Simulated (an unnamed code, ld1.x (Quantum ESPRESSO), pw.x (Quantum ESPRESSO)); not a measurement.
# Ra: one change to the ultrasoft potential, in the atom and in the fcc crystal

- Element: radium (Ra)
- Generator: ld1.x (Quantum ESPRESSO) 7.5
- Type: ultrasoft
- Functional: PBE
- Relativity: scalar-relativistic
- Frozen core: [Xe] 4f14 5d10
- Valence charge: 10
- Reference configuration: 6s2 6p6 6d0 7s2 7p0
- Partial waves: 6s (bound): rcut 2.75, rcutus 3.10 bohr; 7s (bound): rcut 2.75, rcutus 3.10 bohr; 6p (bound): rcut 2.70, rcutus 3.10 bohr; 7p (bound, empty): rcut 2.70, rcutus 3.10 bohr; 6d (bound, empty): rcut 4.05, rcutus 4.30 bohr; 6d channel at 0.65 Ry: rcut 4.05, rcutus 4.30 bohr
- Local potential: all-electron potential smoothed inside 4.05 bohr (lloc = -1)
- Core correction: none
- Augmentation charge: PSQ, inside the norm-conserving radii

Change: waves 6s (bound): rcut 2.75, rcutus 3.74 bohr; 7s (bound): rcut 2.75, rcutus 3.74 bohr.

Cutoffs, loose and tight: the cutoffs (Ry, on a coarse ladder) from which the occupation-weighted sum of valence levels, in a spherical-Bessel basis at the reference potential, stays within 10 and 1 mRy of its value at 400 Ry. They do not see the model core or the augmentation charge, which bear on the density cutoff. Test errors are all-electron minus pseudo excitation energies from the reference, over the configurations 6s2 6p6 6d0 7s1 7p0; 6s2 6p6 6d0 7s0 7p0; 6s2 6p6 6d0 7s1.5 7p0; 6s2 6p6 6d0 7s0 7p1; 6s2 6p5 6d0 7s2 7p0; 6s2 6p6 6d1 7s0 7p0; 6s1 6p6 6d0 7s2 7p0; variants that change the core or the reference have their own tests.

Crystal test: fcc Ra in pw.x 7.5, no spin, 9³ k-points, Fermi–Dirac smearing 0.01 Ry, cutoffs set for each file from its atomic test. The reference is all-electron LAPW (unnamed code) with the same functional, mesh and smearing; V0 and B0 come from Birch–Murnaghan fits to the pressures at five volumes. Errors are pseudo minus all-electron; Δ is the rms difference of the E(V) curves that follow from these fits, minima aligned, over ±6 % about the mean V0. Mesh and smearing are coarse, so the numbers serve the comparison and aren't converged zero-temperature values; the lattice is a test structure that the element need not adopt.

The all-electron pressure does not pass through zero within these volumes, so pressures are compared.

**Question.** Does the change bring the crystal closer to the all-electron result?

**Answer.** The mean pressure error goes from +0.38 to +0.48 GPa, so the change moves the solid further from the all-electron pressures.

```csv
quantity,base,changed
outcome (atom),generated,generated
"cutoff, loose (atom)",10 Ry,8 Ry
"cutoff, tight (atom)",15 Ry,15 Ry
bound ghosts (atom),none,none
largest test error (meV) (atom),test run stopped at test 1 of 7 (negative rho),test run stopped at test 1 of 7 (negative rho)
cutoffs in pw.x (Ry),40/320,40/320
mean pressure error (GPa),+0.38,+0.48
```

Base: This is a poor potential for the solid. Atomic configuration tests: test run stopped at test 1 of 7 (negative rho). Changed file: This is a poor potential for the solid. Atomic configuration tests: test run stopped at test 1 of 7 (negative rho). The atomic cutoffs weigh occupied waves only.

Cost: two of the runs behind this took 1.3 s of wall time each, on one thread of Arm Neoverse V1. The machines were shared, so the times are rough.
